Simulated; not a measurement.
The same path of C₂H₂N₂ (6 atoms, charge 0, multiplicity 1) was run twice with different band settings. The coordinate that changes most is the angle C1–N2–C3.

The calculation used an electronic-structure code, RKS B3LYP/def2-SVP.

Relaxed end points:

```xyz
6
Properties=species:S:1:pos:R:3
C -0.379 0.861 -0.193
N -0.538 -0.405 -0.196
C 0.416 -1.242 0.225
N 1.165 -2.067 0.566
H 0.542 1.363 0.148
H -1.205 1.490 -0.550
```

```xyz
6
Properties=species:S:1:pos:R:3
C -0.074 0.954 -0.078
N 0.654 -0.039 0.256
C 0.222 -1.301 0.154
N -0.043 -2.435 0.110
H 0.341 1.964 0.031
H -1.100 0.857 -0.472
```

Common settings: spring 5.0 eV/Å²; optimiser quadratic models (default); start path IDPP; force threshold 0.03 eV/Å; iteration limit 60; end points relaxed.

| run | movable images | climbing image |
| --- | --- | --- |
| 1 | 9 | yes |
| 2 | 6 | no |

Question: What does each run give, and how far can it be trusted?

Answer: Run 1: converged after 10 iterations, highest image 0.568 eV above the first end. A vibrational analysis at the climbing image gives one clearly imaginary mode, 348i cm⁻¹: a first-order saddle point.
Run 2: converged after 9 iterations, highest image 0.521 eV above the first end. No image climbed, so the highest image needn't sit at the top of the path.

Wall-clock times: B3LYP/def2-SVP relaxation (2 runs, 6 atoms), 15 to 16 s each; B3LYP/def2-SVP vibrational analysis, 44 s; B3LYP/def2-SVP path search (2 runs, 6 atoms), 1.9 to 2.6 min each. They ran on one thread of Intel Xeon at 2.7 GHz. This isn't a like-for-like benchmark. The hosts were shared, and the program was a development build.
